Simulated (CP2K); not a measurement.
# C5H12O (SMILES CCCCCO): PM6-FM, part 2 of 2

CP2K 2026.2. The steps go on from the part before.

### 3 The doublet anion at the same level

molecule.pdb

```
HETATM    1 C    MOL A   1       0.242  -1.655   1.735  1.00  0.00           C
HETATM    2 C    MOL A   1       0.607  -0.188   1.538  1.00  0.00           C
HETATM    3 C    MOL A   1      -0.237   0.500   0.467  1.00  0.00           C
HETATM    4 C    MOL A   1       0.026  -0.025  -0.943  1.00  0.00           C
HETATM    5 C    MOL A   1      -0.708   0.806  -1.997  1.00  0.00           C
HETATM    6 O    MOL A   1      -0.301   2.153  -2.020  1.00  0.00           O
HETATM    7 H    MOL A   1       0.816  -2.081   2.555  1.00  0.00           H
HETATM    8 H    MOL A   1      -0.816  -1.755   1.970  1.00  0.00           H
HETATM    9 H    MOL A   1       0.453  -2.234   0.840  1.00  0.00           H
HETATM   10 H    MOL A   1       0.465   0.340   2.484  1.00  0.00           H
HETATM   11 H    MOL A   1       1.665  -0.110   1.274  1.00  0.00           H
HETATM   12 H    MOL A   1      -0.025   1.572   0.479  1.00  0.00           H
HETATM   13 H    MOL A   1      -1.296   0.373   0.703  1.00  0.00           H
HETATM   14 H    MOL A   1       1.101   0.006  -1.149  1.00  0.00           H
HETATM   15 H    MOL A   1      -0.304  -1.061  -1.033  1.00  0.00           H
HETATM   16 H    MOL A   1      -0.566   0.349  -2.989  1.00  0.00           H
HETATM   17 H    MOL A   1      -1.778   0.830  -1.780  1.00  0.00           H
HETATM   18 H    MOL A   1       0.655   2.182  -2.134  1.00  0.00           H
END
```

qs.inp

```
&global
  project qs
  run_type ENERGY
  print_level MEDIUM
&end global

&force_eval
  method Quickstep
  &dft
    charge -1
    multiplicity 2
    uks T
    &qs
      method PM6-FM
      eps_default 1.0E-10
      &se
        &coulomb
          cutoff [angstrom] 50
          rc_range [angstrom] 0
        &end coulomb
        &exchange
          cutoff [angstrom] 50
          rc_range [angstrom] 0
        &end exchange
      &end se
    &end qs
    &poisson
      periodic NONE
      poisson_solver ANALYTIC
    &end poisson
    &scf
      scf_guess ATOMIC
      eps_scf 1.0E-06
      max_scf 50
      &ot
        minimizer CG
        preconditioner FULL_ALL
      &end ot
      &outer_scf
        eps_scf 1.0E-06
        max_scf 5
      &end outer_scf
    &end scf
    &print
      &moments
        periodic F
        reference COM
        max_moment 1
      &end moments
      &mo_cubes
        nlumo 5
        nhomo -1
        write_cube F
      &end mo_cubes
      &hirshfeld OFF
      &end hirshfeld
    &end print
  &end dft
  &subsys
    &cell
      abc 11.4 12.4 13.5
      periodic NONE
    &end cell
    &topology
      coord_file_name molecule.pdb
      coord_file_format PDB
      conn_file_format OFF
      &center_coordinates
      &end center_coordinates
    &end topology
  &end subsys
&end force_eval
```

Started as:

```sh
$ OMP_NUM_THREADS=1 cp2k.psmp -i qs.inp > qs.out 2>&1
```

Log:

```text
CP2K| version string:                                       CP2K version 2026.2
 CP2K| Input file name                                                    qs.inp

 GLOBAL| Basis set file name                                           BASIS_SET
 GLOBAL| Potential file name                                           POTENTIAL
 GLOBAL| Coordinate file name                                       molecule.pdb
 GLOBAL| Method name                                                        CP2K
 GLOBAL| Project name                                                         qs
 GLOBAL| Run type                                                         ENERGY
 GLOBAL| FFT library                                                       FFTW3
 GLOBAL| Diagonalization library                                       ScaLAPACK
 GLOBAL| Global print level                                               MEDIUM
 GLOBAL| Total number of message passing processes                             1
 GLOBAL| Number of threads for this process                                    1
 GLOBAL| CPU model name                                                  UNKNOWN

 CELL| Volume [angstrom^3]:                                          1908.360000
 CELL| Vector a [angstrom]:      11.400     0.000     0.000   |a| =    11.400000
 CELL| Vector b [angstrom]:       0.000    12.400     0.000   |b| =    12.400000
 CELL| Vector c [angstrom]:       0.000     0.000    13.500   |c| =    13.500000
 CELL| Angle (b,c), alpha [degree]:                                    90.000000
 CELL| Angle (a,c), beta  [degree]:                                    90.000000
 CELL| Angle (a,b), gamma [degree]:                                    90.000000
 CELL| Numerically orthorhombic:                                             YES
 CELL| Periodicity                                                          NONE

                                   2008 - 2015

 SEMIEMPIRICAL|                             Coulomb Integral cutoff/taper values
 SEMIEMPIRICAL| Cutoff [a.u.]                                             94.486
 SEMIEMPIRICAL| Taper  [a.u.]                                             94.486
 SEMIEMPIRICAL| Range  [a.u.]                                              0.000

 SEMIEMPIRICAL|                            Exchange Integral cutoff/taper values
 SEMIEMPIRICAL| Cutoff [a.u.]                                             94.486
 SEMIEMPIRICAL| Taper  [a.u.]                                             94.486
 SEMIEMPIRICAL| Range  [a.u.]                                              0.000

 ATOMIC KIND INFORMATION

  1. Atomic kind: C                                     Number of atoms:       5

     Orbital Basis Set                                             Carbon_STO-6G

       Number of orbital shell sets:                                           2
       Number of orbital shells:                                               2
       Number of primitive Cartesian functions:                               12
       Number of Cartesian basis functions:                                    4
       Number of spherical basis functions:                                    4
       Norm type:                                                              2

     AE Potential information for                                         Carbon
       Gaussian exponent of the core charge distribution:               3.373250
       Electronic configuration (s p d ...):                       2   2   0   0

  2. Atomic kind: O                                     Number of atoms:       1

     Orbital Basis Set                                             Oxygen_STO-6G

       Number of orbital shell sets:                                           2
       Number of orbital shells:                                               2
       Number of primitive Cartesian functions:                               12
       Number of Cartesian basis functions:                                    4
       Number of spherical basis functions:                                    4
       Norm type:                                                              2

     AE Potential information for                                         Oxygen
       Gaussian exponent of the core charge distribution:               3.753049
       Electronic configuration (s p d ...):                       2   4   0   0

  3. Atomic kind: H                                     Number of atoms:      12

     Orbital Basis Set                                           Hydrogen_STO-6G

       Number of orbital shell sets:                                           1
       Number of orbital shells:                                               1
       Number of primitive Cartesian functions:                                6
       Number of Cartesian basis functions:                                    1
       Number of spherical basis functions:                                    1
       Norm type:                                                              2

     AE Potential information for                                       Hydrogen
       Gaussian exponent of the core charge distribution:              12.500000
       Electronic configuration (s p d ...):                       1   0   0   0

 MOLECULE KIND INFORMATION

 All atoms are their own molecule, skipping detailed information

 TOTAL NUMBERS AND MAXIMUM NUMBERS

  Total number of            - Atomic kinds:                                   3
                             - Atoms:                                         18
                             - Shell sets:                                    24
                             - Shells:                                        24
                             - Primitive Cartesian functions:                144
                             - Cartesian basis functions:                     36
                             - Spherical basis functions:                     36

  Maximum angular momentum of the orbital basis functions:                     1

 MODULE QUICKSTEP: ATOMIC COORDINATES IN ANGSTROM

   Atom Kind Element         X             Y             Z       Z(eff)     Mass
      1    1 C     6      5.998500      4.571000      8.702000   4.0000  12.0107
      2    1 C     6      6.363500      6.038000      8.505000   4.0000  12.0107
      3    1 C     6      5.519500      6.726000      7.434000   4.0000  12.0107
      4    1 C     6      5.782500      6.201000      6.024000   4.0000  12.0107
      5    1 C     6      5.048500      7.032000      4.970000   4.0000  12.0107
      6    2 O     8      5.455500      8.379000      4.947000   6.0000  15.9994
[... 10 lines of this table left out ...]
     17    3 H     1      3.978500      7.056000      5.187000   1.0000   1.0079
     18    3 H     1      6.411500      8.408000      4.833000   1.0000   1.0079

 SCF PARAMETERS         Density guess:                                    ATOMIC
                        --------------------------------------------------------
                        max_scf:                                              50
                        max_scf_history:                                       0
                        max_diis:                                              4
                        --------------------------------------------------------
                        eps_scf:                                        1.00E-06
                        eps_scf_history:                                0.00E+00
                        eps_diis:                                       0.00E+00
                        eps_eigval:                                     1.00E-05
                        --------------------------------------------------------
                        level_shift [a.u.]:                             0.000000
                        --------------------------------------------------------
                        Outer loop SCF in use
                        No variables optimised in outer loop
                        eps_scf                                         1.00E-06
                        max_scf                                                5
                        No outer loop optimization
                        step_size                                       5.00E-01

 PW_GRID| Information for grid number                                          1
 PW_GRID| Cutoff [a.u.]                                                      1.0
 PW_GRID| spherical cutoff:                                                   NO
 PW_GRID|   Bounds   1             -4       4                Points:           9
 PW_GRID|   Bounds   2             -6       5                Points:          12
 PW_GRID|   Bounds   3             -6       5                Points:          12
 PW_GRID| Volume element (a.u.^3)   9.937         Volume (a.u.^3)     12878.2518
 PW_GRID| Grid span                                                    FULLSPACE

 POISSON| Solver                                                        ANALYTIC
 POISSON| Periodicity                                                       NONE

 Extrapolation method: initial_guess

 Spin 1

 Number of electrons:                                                         20
 Number of occupied orbitals:                                                 20
 Number of molecular orbitals:                                                20

 Spin 2

 Number of electrons:                                                         19
 Number of occupied orbitals:                                                 19
 Number of molecular orbitals:                                                19

 Number of orbital functions:                                                 36
 Number of independent orbital functions:                                     36

 SCF WAVEFUNCTION OPTIMIZATION

  ----------------------------------- OT ---------------------------------------
  Minimizer      : CG                  : conjugate gradient
  Preconditioner : FULL_ALL            : diagonalization, state selective
  Precond_solver : DEFAULT
  Line search    : 2PNT                : 2 energies, one gradient
  stepsize       :    0.15000000                  energy_gap     :    0.08000000
  eps_taylor     :   0.10000E-15                  max_taylor     :             4
  ----------------------------------- OT ---------------------------------------

  Step     Update method      Time    Convergence         Total energy    Change
  ------------------------------------------------------------------------------
     1 OT CG       0.15E+00    0.0     0.14991602       -27.8613938578 -2.79E+01
     - OT LS       0.60E+00    0.0                      -32.2498641624
     2 OT CG       0.60E+00    0.0     0.12558058       -30.5206951336 -2.66E+00
     - OT LS       0.31E+00    0.0                      -30.8702724210
     3 OT CG       0.31E+00    0.0     0.15495583       -31.4313294690 -9.11E-01
     - OT LS       0.15E+00    0.0                      -30.6915024030
[... 91 lines of this table left out ...]
     - OT LS       0.24E+00    0.0                      -37.2044649191
    50 OT CG       0.24E+00    0.0     0.00403645       -37.2045588228 -2.67E-03

  Leaving inner SCF loop after reaching    50 steps.

  Core-core repulsion energy [eV]:                           3572.36350847483345
  Core Hamiltonian energy [eV]:                             -1691.76257630897931
  Two-electron integral energy [eV]:                        -5785.97692701247161
  Electronic energy [eV]:                                   -4584.75103981521534

  Total energy [eV]:                                        -1012.38753134038188

  Atomic reference energy [eV]:                              1019.37675497232613
  Heat of formation [kcal/mol]:                               161.17533864218134

  outer SCF iter =    1 RMS gradient =   0.40E-02 energy =        -37.2045588228

  ----------------------------------- OT ---------------------------------------
  Minimizer      : CG                  : conjugate gradient
  Preconditioner : FULL_ALL            : diagonalization, state selective
  Precond_solver : DEFAULT
  Line search    : 2PNT                : 2 energies, one gradient
  stepsize       :    0.15000000                  energy_gap     :    0.08000000
  eps_taylor     :   0.10000E-15                  max_taylor     :             4
  ----------------------------------- OT ---------------------------------------

  Step     Update method      Time    Convergence         Total energy    Change
  ------------------------------------------------------------------------------
     1 OT CG       0.15E+00    0.1     0.01052454       -37.2072370811 -2.68E-03
     - OT LS       0.60E+00    0.0                      -37.2280384258
     2 OT CG       0.60E+00    0.0     0.00213688       -37.2599036438 -5.27E-02
     - OT LS       0.98E+00    0.0                      -37.2625684580
     3 OT CG       0.98E+00    0.0     0.00071529       -37.2630300075 -3.13E-03
     - OT LS       0.13E+01    0.0                      -37.2634669703
[... 21 lines of this table left out ...]
     - OT LS       0.11E+01    0.0                      -37.2637008749
    15 OT CG       0.11E+01    0.0     0.00000078       -37.2637008749 -1.77E-09

  *** SCF run converged in    15 steps ***

  Core-core repulsion energy [eV]:                           3572.36350847483345
  Core Hamiltonian energy [eV]:                             -1691.59929780170842
  Two-electron integral energy [eV]:                        -5789.52215819274807
  Electronic energy [eV]:                                   -4586.36037689808200

  Total energy [eV]:                                        -1013.99686842324888

  Atomic reference energy [eV]:                              1019.37675497232613
  Heat of formation [kcal/mol]:                               124.06314092468571

  outer SCF iter =    2 RMS gradient =   0.78E-06 energy =        -37.2637008749
  outer SCF loop converged in   2 iterations or  128 steps

 POPULATION ANALYSIS

 # Atom  Element  Kind  Atomic population (alpha,beta)   Net charge  Spin moment
      1     C        1           2.379231     2.380156    -0.759386    -0.000925
      2     C        1           2.207186     2.189197    -0.396383     0.017989
      3     C        1           2.199380     2.207666    -0.407046    -0.008286
      4     C        1           2.353343     2.167155    -0.520499     0.186188
      5     C        1           2.538402     1.995421    -0.533823     0.542982
      6     O        2           3.464068     3.216933    -0.681001     0.247135
[... 10 lines of this table left out ...]
     17     H        3           0.396465     0.418604     0.184931    -0.022139
     18     H        3           0.437075     0.370826     0.192098     0.066249
 # Total charge and spin        20.000000    19.000000    -1.000000

 SE_DIPOLE| Dipole type                                             non-periodic
 SE_DIPOLE| Moment [a.u.]          -0.81103633       1.84526536      -2.45958347
 SE_DIPOLE| Moment [Debye]         -2.06144852       4.69019628      -6.25163701
 SE_DIPOLE| Derivative [a.u.]       0.00000000       0.00000000       0.00000000

 *** WARNING in qs_scf_post_se.F:140 :: Printing of MO cube files not ***
 *** implemented for Semi-Empirical method.                           ***

 ENERGY| Total FORCE_EVAL ( QS ) energy [hartree]            -37.263700874916623

 MEMORY| Estimated peak process memory [MiB]                                 139

 -------------------------------------------------------------------------------
 ----                             MULTIGRID INFO                            ----
 -------------------------------------------------------------------------------
 total grid count     :           930              cutoff [a.u.]            1.00

 -------------------------------------------------------------------------------
 -                                                                             -
 -                                T I M I N G                                  -
 -                                                                             -
 -------------------------------------------------------------------------------
 SUBROUTINE                       CALLS  ASD         SELF TIME        TOTAL TIME
                                MAXIMUM       AVERAGE  MAXIMUM  AVERAGE  MAXIMUM
 CP2K                                 1  1.0    0.004    0.004    2.459    2.459
 qs_energies                          1  2.0    0.000    0.000    2.447    2.447
 scf_env_do_scf                       1  3.0    0.000    0.000    2.439    2.439
 scf_env_do_scf_inner_loop          128  4.0    0.010    0.010    2.401    2.401
 qs_scf_new_mos                     128  5.0    0.001    0.001    2.122    2.122
 qs_scf_loop_do_ot                  128  6.0    0.001    0.001    2.121    2.121
 ot_scf_mini                        128  7.0    0.003    0.003    1.962    1.962
 dbcsr_multiply_generic            3642 10.0    0.106    0.106    1.772    1.772
 ot_mini                            128  8.0    0.001    0.001    0.974    0.974
 qs_ot_get_derivative               130  9.0    0.001    0.001    0.780    0.780
 qs_ot_get_p                        260  8.0    0.002    0.002    0.741    0.741
 make_m2s                          7284 11.0    0.058    0.058    0.736    0.736
 qs_ot_get_derivative_diag          126 10.0    0.003    0.003    0.592    0.592
 multiply_cannon                   3642 11.0    0.281    0.281    0.506    0.506
 make_images                       7284 12.0    0.143    0.143    0.412    0.412
 -------------------------------------------------------------------------------

 -------------------------------------------------------------------------------
```

Wall time 2.9 s (1 thread of Arm Neoverse N1, shared host); peak memory 0.14 GiB.

### 4 Results

The summary covers parts 1 to 2.

Level: PM6-FM.

| quantity | value |
| --- | --- |
| singlet C5H12O: total energy | -37.39638 Eh |
| singlet C5H12O: dipole moment | 1.86 D |
| singlet C5H12O: HOMO energy | -10.06 eV |
| singlet C5H12O: LUMO energy | 4.02 eV |
| singlet C5H12O: HOMO–LUMO gap | 14.08 eV |
| singlet C5H12O: heat of formation | 40.8 kcal/mol |
| doublet anion: total energy | -37.26370 Eh |
| doublet anion: heat of formation | 124.1 kcal/mol |
| vertical electron affinity (to the doublet anion) | -3.610 eV |

In words: The anion lies 3.61 eV (83 kcal/mol) above the neutral: the electron isn't bound at this level.
